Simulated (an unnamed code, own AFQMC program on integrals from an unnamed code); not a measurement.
Two steps: the unnamed code writes the Fock matrix and Cholesky factors of the valence space, and afqmc projects on them the lowest state that overlaps trial and start.

```yaml
crystal:
  periodic: [false, false, false]
  atoms:
    - {symbol: C, position_ang: [-2.038606, 0.299508, -0.364725]}
    - {symbol: V, position_ang: [-0.118556, 0.845248, 0.122386]}
    - {symbol: N, position_ang: [0.530646, 1.133052, 1.804204]}
    - {symbol: N, position_ang: [0.974522, 1.034941, -1.344451]}
    - {symbol: H, position_ang: [-2.089442, -0.677995, -0.874679]}
    - {symbol: H, position_ang: [-2.550638, 1.046211, -0.995879]}
    - {symbol: H, position_ang: [-2.582837, 0.221343, 0.596550]}
    - {symbol: H, position_ang: [0.909252, 1.296682, 2.737353]}
    - {symbol: H, position_ang: [1.086478, 1.887835, -1.890071]}
    - {symbol: H, position_ang: [1.512180, 0.286875, -1.779189]}
basis:
  gaussian: {orbitals: def2-SVP}
magnetization: {spin_polarized: true, initial_magnetization: 3}
correlation: {method: ccsd_t, electrons: outside_noble_gas, hamiltonian_folder: ham}
```

```sh
$ dft run in.yaml --threads 1 --pin off --events-out ev --progress --plain --max-ram 15360MiB --backend cuda --devices 0, --max-vram 18GiB
```

afqmc runs on the folder ham with

```
--method phaseless --trial hf --walkers 1600 --populations 20 --least-time 40 --time-step 0.005 --steps-per-block 20 --equilibration-blocks 160 --max-blocks 4000 --target-error 0.0014999999999999998 --factor-cut 1e-05 --start spin_pure --seed 2910 --taylor-order 6
```

Times are imaginary, in 1/Eh. The walk had a cap of 148 s. With eight or more populations the least sampling time is a fifth of least-time, and the error comes from their spread.

Output of the walk:

```
orbitals 91  electrons 14 11  factors 807 of 1097
reference energy -1092.85186687 Eh
CCSD correlation -0.61316393 Eh in 24 cycles, weight of the determinant in the CISD state 0.7532
energy of the start -1092.852565 Eh
 block  time / (1/Eh)  mean weight  energy / Eh
     1     0.100  1.0025  -1093.014530
     2     0.200  1.0045  -1093.129075
     3     0.300  1.0047  -1093.204895
     4     0.400  1.0041  -1093.265867
     5     0.500  1.0040  -1093.314772
     8     0.800  1.0010  -1093.392754
    13     1.300  1.0009  -1093.442087
    49     4.900  1.0002  -1093.485731
    85     8.500  0.9996  -1093.491267
   121    12.100  0.9996  -1093.479671
   157    15.700  0.9998  -1093.501505
   193    19.300  1.0003  -1093.511142
   229    22.900  0.9997  -1093.501228
   265    26.500  1.0001  -1093.511797
   277    27.700  0.9990  -1093.531356
   301    30.100  0.9996  -1093.486558
   337    33.700  1.0000  -1093.490383
   373    37.300  1.0009  -1093.526667
   409    40.900  1.0001  -1093.509299
   445    44.500  1.0001  -1093.500933
   469    46.900  0.9999  -1093.509579
error from the spread of 20 populations
energy -1093.506140 +/- 0.001696 Eh
(rows thinned)
```

The run passed its tests (sampling time, drift between the halves within three errors, error under three times the target), which doesn't prove that it has relaxed, ending at its cap on processor time.

Against this walk (error 46.1 meV) on the same determinant: CCSD(T) 436.4 meV higher, the released energy of a separate walk with a CISD trial 288.4 ± 52.6 meV higher, a separate phaseless walk with a CISD trial and standard settings 306.5 ± 48.6 meV higher. The error is statistical and leaves out the bias of the constraint. AFQMC with the constraint released is the surest value here, so the walk's 288 meV below it is most likely the bias of the constraint with this trial, which can have either sign.

Cautions: constraint bias not in the error; error above the target (46.1 against 40.8 meV); no relativity below Rb; outer-core shells of the metal frozen; higher spins were not checked; released reference can be 30 meV off for metals.

The walk took 2.5 min on 1 × NVIDIA H100 80GB HBM3 with 2 threads of AMD EPYC 7R13 Processor (Zen 3), with other jobs on the host (the card was shared). The log's last line is the phaseless energy.
